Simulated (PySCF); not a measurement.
Isomers of C5H11N, from PBE0-D3(BJ)/def2-SVP geometry optimisation, gas phase in PySCF. One conformer each, no zero-point energy, no frequencies.

**Question.** Which is lowest in electronic energy at this level?
A. `CN1CC1(C)C` (1,2,2-trimethylaziridine): A = 5080, B = 3063, C = 2621 MHz, dipole 1.23 D
B. `[CH2:1]=[CH:2][N:3]([CH3:4])[CH2:5][CH3:6]` with C1–C2–N3–C4 -2°, C2–N3–C5–C6 84°: A = 5792, B = 2411, C = 2025 MHz, dipole 1.74 D
C. `[CH2:1]=[C:2]([CH3:3])[CH2:4][NH:5][CH3:6]` with C1–C2–C4–N5 -121°, C2–C4–N5–C6 -176°: A = 7149, B = 1960, C = 1678 MHz, dipole 0.72 D
D. `[CH2:1]1[CH2:2][CH2:3][NH:4][CH2:5][CH2:6]1` with C6–C1–C2–C3 -53°, C1–C2–C3–N4 53°, C2–C3–N4–C5 -53°, C3–N4–C5–C6 53°: A = 4524, B = 4432, C = 2551 MHz, dipole 1.05 D
E. `[CH3:1]/[CH:2]=[N:3]/[CH2:4][CH2:5][CH3:6]` with C2–N3–C4–C5 -122°, N3–C4–C5–C6 66°: A = 7405, B = 1788, C = 1575 MHz, dipole 1.27 D

**Answer.** D. That is piperidine (`C1CCNCC1`), 14.3 kcal/mol below the next.

```json
{"SMILES": "C1CCNCC1", "mapped SMILES": "[CH2:1]1[CH2:2][CH2:3][NH:4][CH2:5][CH2:6]1", "E (Eh)": "-251.43585", "relative (kcal/mol)": "0.0", "relative (kJ/mol)": "0.0", "dipole (D)": "1.05"}
{"SMILES": "C/C=N/CCC", "mapped SMILES": "[CH3:1]/[CH:2]=[N:3]/[CH2:4][CH2:5][CH3:6]", "E (Eh)": "-251.41310", "relative (kcal/mol)": "14.3", "relative (kJ/mol)": "59.7", "dipole (D)": "1.27"}
{"SMILES": "C=CN(C)CC", "mapped SMILES": "[CH2:1]=[CH:2][N:3]([CH3:4])[CH2:5][CH3:6]", "E (Eh)": "-251.40065", "relative (kcal/mol)": "22.1", "relative (kJ/mol)": "92.4", "dipole (D)": "1.74"}
{"SMILES": "C=C(C)CNC", "mapped SMILES": "[CH2:1]=[C:2]([CH3:3])[CH2:4][NH:5][CH3:6]", "E (Eh)": "-251.39718", "relative (kcal/mol)": "24.3", "relative (kJ/mol)": "101.5", "dipole (D)": "0.72"}
{"SMILES": "CN1CC1(C)C", "mapped SMILES": "[CH3:1][N:2]1[CH2:3][C:4]1([CH3:5])[CH3:6]", "E (Eh)": "-251.39148", "relative (kcal/mol)": "27.8", "relative (kJ/mol)": "116.5", "dipole (D)": "1.23"}
```

As drawn, the lowest has an N–H bond, which the highest lacks; the highest has a three-membered ring, which the lowest lacks.

Time and hardware: 5 timed runs behind this (PBE0-D3(BJ)/def2-SVP geometry optimisation; inputs of 17 atoms) needed 36 to 70 s of wall time each (median 46 s), on one thread of Arm Neoverse V1 or Arm Neoverse V2 (where recorded). Some hosts were shared, so the times are rough.
